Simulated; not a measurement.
Stretching the C1–H2 bond in CH4 (SMILES C) (multiplicity 1 held, fragments rigid). Energies count from the point at 1.089 Å.
Geometry at that point (charge 0, multiplicity 1):
```xyz
5

C      0.000     0.000     0.000
H     -0.710    -0.273    -0.779
H      0.126     1.082     0.013
H     -0.376    -0.333     0.967
H      0.959    -0.475    -0.200
```

Active spaces are followed from a long bond inwards. Full CI gives the lowest state of the spin. Curves can end on different states.

Frozen-core correlation.

Run with an electronic-structure code. Values without a source in brackets are computed.

**Question.** What energy at R = 3.485 Å does FIC-MRCISD on CASSCF(2,2)/6-31G give?

**Answer.** 106.8 kcal/mol

**Question.** Predict the energy at R = 3.485 Å from FCI/6-31G.

**Answer.** 107.1 kcal/mol

**Question.** What energy at R = 3.485 Å does SC-NEVPT2 on CASSCF(2,2)/6-31G give?

**Answer.** 108.1 kcal/mol
